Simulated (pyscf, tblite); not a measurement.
`[CH3][GeH3]` + `[H][H]` -> `[CH3][GeH]` [singlet] + `[H][H]` + `[H][H]`: energy along the mass-weighted descent from the GFN2-xTB saddle (tblite), relative to the relaxed reactant side, a complex of the molecules.

| s (amu^1/2 bohr) | E (kcal/mol) |
|---|---|
| -3.87 | 0.5 |
| -3.78 | 0.5 |
| -3.68 | 0.6 |
| -3.56 | 0.6 |
| -3.44 | 0.7 |
| -3.29 | 0.8 |
| -3.11 | 1.0 |
| -2.89 | 1.3 |
| -2.52 | 2.1 |
| -1.08 | 23.2 |
| 0.240 | 40.1 |
| 1.56 | 31.6 |
| 3.00 | 27.4 |
| 4.32 | 25.5 |
| 5.64 | 24.6 |
| 6.12 | 23.7 |
| 6.38 | 23.4 |
| 6.57 | 23.1 |
| 6.76 | 22.9 |
| 6.94 | 22.7 |
| 7.10 | 22.6 |

Problem. The GFN2-xTB barrier from the reactant side is 171.5 kJ/mol. What does ωB97X-D3(BJ) (PySCF) give from its own reactant-side minimum, in def2-SVP and in def2-TZVP?

Solution. 327.9 kJ/mol in the double-zeta basis after reoptimising the saddle, and 331.6 kJ/mol in the triple-zeta single point, so the tight-binding barrier lies 160.2 kJ/mol under the latter. The imaginary mode goes from 1210i to 1677i cm⁻¹.
